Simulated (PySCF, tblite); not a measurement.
# C3H6O: diradical character, part 2 of 2

tblite 0.8.0 and PySCF 2.14.0. Atoms count from 0. The steps go on from the part before.

### 8 Diradical character: LC-wPBE/def2-SVP, geometry of multiplicity 3

Job settings and geometry (Å):

```
{"job": {"kind": "bs", "xc": "LC-wPBE", "basis": "def2-SVP", "rks": true, "grid": 1}, "charge": 0, "high_spin_multiplicity": 3}
C      1.986636     0.223931    -0.094020
O      0.831157    -0.436852     0.176789
C     -0.309126     0.325976     0.153095
C     -1.524363    -0.367293     0.622715
H      2.860326    -0.427598    -0.138534
H      2.065254     1.265511     0.239074
H     -0.341107     1.098973    -0.626825
H     -2.370862     0.331765     0.674353
H     -1.816035    -1.202458    -0.045749
H     -1.364018    -0.802446     1.622944
```

Method: LC-wPBE/def2-SVP high-spin, broken-symmetry and restricted single points, gas phase.

The log of the run:

```text
high-spin state, multiplicity 3
final grid: 35552 points
cycle   1  E = -192.7577226385  dE = -1.758e-02  |g| = 5.192e-02  |ddm| = 2.592e-01
cycle   2  E = -192.7590304835  dE = -1.308e-03  |g| = 2.950e-02  |ddm| = 7.692e-02
cycle   3  E = -192.7594844416  dE = -4.540e-04  |g| = 1.158e-02  |ddm| = 2.843e-02
cycle   4  E = -192.7595748044  dE = -9.036e-05  |g| = 4.712e-03  |ddm| = 1.505e-02
cycle   5  E = -192.7596042535  dE = -2.945e-05  |g| = 1.543e-03  |ddm| = 9.444e-03
cycle   6  E = -192.7596084885  dE = -4.235e-06  |g| = 5.396e-04  |ddm| = 4.895e-03
cycle   7  E = -192.7596087561  dE = -2.676e-07  |g| = 1.335e-04  |ddm| = 1.002e-03
cycle   8  E = -192.7596087830  dE = -2.697e-08  |g| = 2.840e-05  |ddm| = 4.139e-04
cycle   9  E = -192.7596087843  dE = -1.248e-09  |g| = 1.306e-05  |ddm| = 7.663e-05
converged SCF energy = -192.7596087843

broken-symmetry state, M_S = 0, start: spins of the second site flipped
final grid: 35552 points
cycle   1  E = -192.7648448558  dE = -1.058e-02  |g| = 3.246e-02  |ddm| = 1.782e-01
cycle   2  E = -192.7673880445  dE = -2.543e-03  |g| = 1.763e-02  |ddm| = 8.975e-02
cycle   3  E = -192.7681513091  dE = -7.633e-04  |g| = 1.704e-02  |ddm| = 5.069e-02
cycle   4  E = -192.7686094831  dE = -4.582e-04  |g| = 4.148e-03  |ddm| = 5.082e-02
cycle   5  E = -192.7686833033  dE = -7.382e-05  |g| = 1.201e-03  |ddm| = 2.845e-02
cycle   6  E = -192.7686856968  dE = -2.394e-06  |g| = 5.132e-04  |ddm| = 3.637e-03
cycle   7  E = -192.7686861635  dE = -4.668e-07  |g| = 1.628e-04  |ddm| = 1.551e-03
cycle   8  E = -192.7686862180  dE = -5.440e-08  |g| = 5.621e-05  |ddm| = 6.211e-04
cycle   9  E = -192.7686862234  dE = -5.484e-09  |g| = 2.045e-05  |ddm| = 1.562e-04
converged SCF energy = -192.7686862234

<S^2> high spin = 2.0073, broken symmetry = 0.8756
E(HS) - E(BS) = 1992.27 cm-1
J_noodleman = -1992.27 cm-1
J_unprojected = -996.13 cm-1
J_yamaguchi = -1760.47 cm-1

restricted closed-shell singlet
final grid: 35552 points
cycle   1  E = -192.7238622486  dE = -2.193e-03  |g| = 2.121e-01  |ddm| = 3.733e-01
cycle   2  E = -192.7154739773  dE =  8.388e-03  |g| = 2.924e-01  |ddm| = 3.849e-01
cycle   3  E = -192.7350949722  dE = -1.962e-02  |g| = 1.975e-02  |ddm| = 2.307e-01
cycle   4  E = -192.7351862402  dE = -9.127e-05  |g| = 1.119e-02  |ddm| = 2.888e-02
cycle   5  E = -192.7352461453  dE = -5.991e-05  |g| = 3.132e-03  |ddm| = 2.464e-02
cycle   6  E = -192.7352498378  dE = -3.693e-06  |g| = 8.192e-04  |ddm| = 6.870e-03
cycle   7  E = -192.7352502093  dE = -3.715e-07  |g| = 2.599e-04  |ddm| = 2.297e-03
cycle   8  E = -192.7352502380  dE = -2.867e-08  |g| = 1.281e-04  |ddm| = 7.377e-04
cycle   9  E = -192.7352502475  dE = -9.466e-09  |g| = 4.527e-05  |ddm| = 3.619e-04
converged SCF energy = -192.7352502475
```

Wall time 8.3 s (1 thread of Arm Neoverse V2, shared host); peak memory 0.42 GiB.

From this job:

```
                                                                           quantity           value
                                                                      J (Yamaguchi)      -1760 cm⁻¹
                                                      low less high spin, projected  -10.1 kcal/mol
closed shell less high spin (no spin gap: the broken-symmetry state lies far lower)   15.3 kcal/mol
```

### 9 Diradical character: CASSCF and SC-NEVPT2/def2-SVP (2,2), geometry of multiplicity 3

The job, as its differences from that of step 8:

```diff
@@ -1,2 +1,2 @@
-{"job": {"kind": "bs", "xc": "LC-wPBE", "basis": "def2-SVP", "rks": true, "grid": 1}, "charge": 0, "high_spin_multiplicity": 3}
+{"job": {"kind": "cas", "basis": "def2-SVP", "active": "magnetic", "xc": "LDA"}, "charge": 0, "high_spin_multiplicity": 3}
 C      1.986636     0.223931    -0.094020
```

Method: CASSCF and SC-NEVPT2/def2-SVP spin states, gas phase.

The log of the run:

```text
start orbitals: natural orbitals of the high-spin LDA determinant (converged)
active space: 2 electrons in 2 orbitals, 15 closed; orbitals optimised for multiplicities 3 1
macro   0  E = -191.6521094796  dE =  0.000e+00  |g| = 1.119e+00
macro   1  E = -191.6979194817  dE = -4.581e-02  |g| = 2.457e-01
macro   2  E = -191.7030078430  dE = -5.088e-03  |g| = 1.583e-01
macro   3  E = -191.7040879344  dE = -1.080e-03  |g| = 4.737e-02
macro   4  E = -191.7043005904  dE = -2.127e-04  |g| = 1.844e-02
macro   5  E = -191.7043246753  dE = -2.408e-05  |g| = 5.827e-03
macro   6  E = -191.7043274339  dE = -2.759e-06  |g| = 1.210e-03
macro   7  E = -191.7043277326  dE = -2.987e-07  |g| = 6.685e-04
macro   8  E = -191.7043277733  dE = -4.064e-08  |g| = 2.049e-04
CASSCF converged, mean energy = -191.7043277733
2S+1 = 3  root 0  E(CAS) = -191.70078647  E(NEVPT2) = -192.26515053  occupations 1.000 1.000
2S+1 = 1  root 0  E(CAS) = -191.70786907  E(NEVPT2) = -192.27894928  occupations 1.364 0.636
2S+1 = 1  root 1  E(CAS) = -191.38751143  E(NEVPT2) = -192.18046546  occupations 1.572 0.428
2S+1 = 1  root 2  E(CAS) = -191.36766036  E(NEVPT2) = -192.15891780  occupations 1.660 0.340
D(spin-spin) = -0.1218 cm-1, E/D = 0.037
D(spin-orbit) = 0.0016 cm-1, D(total) = -0.1204 cm-1, E/D = 0.037
```

Wall time 3.9 s (1 thread of Arm Neoverse V2, shared host); peak memory 0.42 GiB.

From this job:

```
                   quantity          value
                 J (CASSCF)      -777 cm⁻¹
                 J (NEVPT2)     -1514 cm⁻¹
low less high spin (NEVPT2)  -8.7 kcal/mol
         diradical index y0           0.64
               zero-field D    -0.120 cm⁻¹
```

### 10 Diradical character: CASSCF and SC-NEVPT2/def2-SVP (2,2), geometry of multiplicity 3

The job, as its differences from that of step 9:

```diff
@@ -1,2 +1,2 @@
-{"job": {"kind": "cas", "basis": "def2-SVP", "active": "magnetic", "xc": "LDA"}, "charge": 0, "high_spin_multiplicity": 3}
+{"job": {"kind": "cas", "basis": "def2-SVP", "active": "magnetic", "xc": "HF"}, "charge": 0, "high_spin_multiplicity": 3}
 C      1.986636     0.223931    -0.094020
```

Method: CASSCF and SC-NEVPT2/def2-SVP spin states, gas phase.

The log of the run:

```text
start orbitals: natural orbitals of the high-spin HF determinant (converged)
active space: 2 electrons in 2 orbitals, 15 closed; orbitals optimised for multiplicities 3 1
macro   0  E = -191.7033090658  dE =  0.000e+00  |g| = 7.027e-02
macro   1  E = -191.7042403803  dE = -9.313e-04  |g| = 2.708e-02
macro   2  E = -191.7043123037  dE = -7.192e-05  |g| = 1.407e-02
macro   3  E = -191.7043259623  dE = -1.366e-05  |g| = 2.299e-03
macro   4  E = -191.7043273951  dE = -1.433e-06  |g| = 1.132e-03
macro   5  E = -191.7043277451  dE = -3.501e-07  |g| = 3.970e-04
macro   6  E = -191.7043277737  dE = -2.860e-08  |g| = 1.370e-04
CASSCF converged, mean energy = -191.7043277737
2S+1 = 3  root 0  E(CAS) = -191.70078631  E(NEVPT2) = -192.26515061  occupations 1.000 1.000
2S+1 = 1  root 0  E(CAS) = -191.70786924  E(NEVPT2) = -192.27895116  occupations 1.364 0.636
2S+1 = 1  root 1  E(CAS) = -191.38752561  E(NEVPT2) = -192.18045278  occupations 1.573 0.427
2S+1 = 1  root 2  E(CAS) = -191.36766546  E(NEVPT2) = -192.15890811  occupations 1.660 0.340
D(spin-spin) = -0.1218 cm-1, E/D = 0.037
D(spin-orbit) = 0.0016 cm-1, D(total) = -0.1203 cm-1, E/D = 0.037
```

Wall time 1.5 s (1 thread of Arm Neoverse V2, shared host); peak memory 0.42 GiB.

From this job:

```
                   quantity          value
                 J (CASSCF)      -777 cm⁻¹
                 J (NEVPT2)     -1514 cm⁻¹
low less high spin (NEVPT2)  -8.7 kcal/mol
         diradical index y0           0.64
               zero-field D    -0.120 cm⁻¹
```

### 11 Diradical character: M06-2X/def2-SVP, other SCF options, geometry of multiplicity 3

The job, as its differences from that of step 10:

```diff
@@ -1,2 +1,2 @@
-{"job": {"kind": "cas", "basis": "def2-SVP", "active": "magnetic", "xc": "HF"}, "charge": 0, "high_spin_multiplicity": 3}
+{"job": {"kind": "bs", "xc": "M06-2X", "basis": "def2-SVP", "rks": true, "grid": 2, "scf": {"conv": 0.001, "max_cycle": 85}}, "charge": 0, "high_spin_multiplicity": 3}
 C      1.986636     0.223931    -0.094020
```

Level: M06-2X/def2-SVP high-spin, broken-symmetry and restricted single points, gas phase.

The log of the run:

```text
high-spin state, multiplicity 3
final grid: 77064 points
cycle   1  E = -192.7298245925  dE =  4.409e-01  |g| = 2.902e-01  |ddm| = 2.260e+00
cycle   2  E = -192.7349132675  dE = -5.089e-03  |g| = 3.058e-01  |ddm| = 4.393e-01
cycle   3  E = -192.7693640664  dE = -3.445e-02  |g| = 4.402e-02  |ddm| = 2.467e-01
cycle   4  E = -192.7703737897  dE = -1.010e-03  |g| = 1.518e-02  |ddm| = 4.591e-02
cycle   5  E = -192.7705565997  dE = -1.828e-04  |g| = 5.943e-03  |ddm| = 2.631e-02
converged SCF energy = -192.7705565997

broken-symmetry state, M_S = 0, start: spins of the second site flipped
final grid: 77064 points
cycle   1  E = -192.7769787467  dE = -1.193e-02  |g| = 3.202e-02  |ddm| = 2.294e-01
cycle   2  E = -192.7790573454  dE = -2.079e-03  |g| = 2.317e-02  |ddm| = 1.021e-01
cycle   3  E = -192.7795926006  dE = -5.353e-04  |g| = 1.495e-02  |ddm| = 3.851e-02
converged SCF energy = -192.7795926006

<S^2> high spin = 2.0072, broken symmetry = 0.8856
E(HS) - E(BS) = 1983.17 cm-1
J_noodleman = -1983.17 cm-1
J_unprojected = -991.59 cm-1
J_yamaguchi = -1768.23 cm-1

restricted closed-shell singlet
final grid: 77064 points
cycle   1  E = -192.7433100545  dE =  8.884e-03  |g| = 2.799e-01  |ddm| = 4.560e-01
cycle   2  E = -192.6849993406  dE =  5.831e-02  |g| = 5.422e-01  |ddm| = 7.640e-01
cycle   3  E = -192.7632518134  dE = -7.825e-02  |g| = 6.878e-02  |ddm| = 5.407e-01
cycle   4  E = -192.7641086598  dE = -8.568e-04  |g| = 1.349e-02  |ddm| = 5.722e-02
converged SCF energy = -192.7641086598
```

Wall time 8.1 s (1 thread of Arm Neoverse V2, shared host); peak memory 0.44 GiB.

Diagnosis: the input is at fault (SCF threshold too loose), so its values are no properties of the molecule.

### 12 The levels compared

J for H = −2J S1·S2; the gap is low spin less high spin (projected; unprojected where the broken-symmetry state collapsed; or NEVPT2):

```
step                                level                    geometry  J (cm⁻¹)  gap (kcal/mol)   time
   4  CASSCF and SC-NEVPT2/def2-SVP (2,2)  geometry of multiplicity 3     -1514            -8.7  1.5 s
   6                          HF/def2-SVP  geometry of multiplicity 3      -450            -2.6  0.9 s
   7                      M06-2X/def2-SVP  geometry of multiplicity 3     -1759           -10.1   15 s
   8                     LC-wPBE/def2-SVP  geometry of multiplicity 3     -1760           -10.1  8.3 s
   9  CASSCF and SC-NEVPT2/def2-SVP (2,2)  geometry of multiplicity 3     -1514            -8.7  3.9 s
  10  CASSCF and SC-NEVPT2/def2-SVP (2,2)  geometry of multiplicity 3     -1514            -8.7  1.5 s
```

CASSCF times leave out a start SCF that an earlier step had already made.

### 13 What came out

This closing draws on all 2 parts.

| quantity | value |
| --- | --- |
| J (CASSCF) (step 4, CASSCF and SC-NEVPT2/def2-SVP (2,2), geometry of multiplicity 3) | -777 cm⁻¹ |
| J (NEVPT2) (step 4, CASSCF and SC-NEVPT2/def2-SVP (2,2), geometry of multiplicity 3) | -1514 cm⁻¹ |
| low less high spin (NEVPT2) (step 4, CASSCF and SC-NEVPT2/def2-SVP (2,2), geometry of multiplicity 3) | -8.7 kcal/mol |
| diradical index y0 (step 4, CASSCF and SC-NEVPT2/def2-SVP (2,2), geometry of multiplicity 3) | 0.64 |
| J (geometry of multiplicity 3) | -1760 (LC-wPBE/def2-SVP) to -450 cm⁻¹ (HF/def2-SVP) |
| runs | 0 failed, 1 ended on unsound input |

What this shows: Step 5 is set aside for J and the spin gap: the orbitals were optimised for multiplicity 3 alone, so the other state lies too high. The levels (geometry of multiplicity 3) with a meaningful J put the low-spin state lower (antiferromagnetic coupling), from -1760 to -450 cm⁻¹.
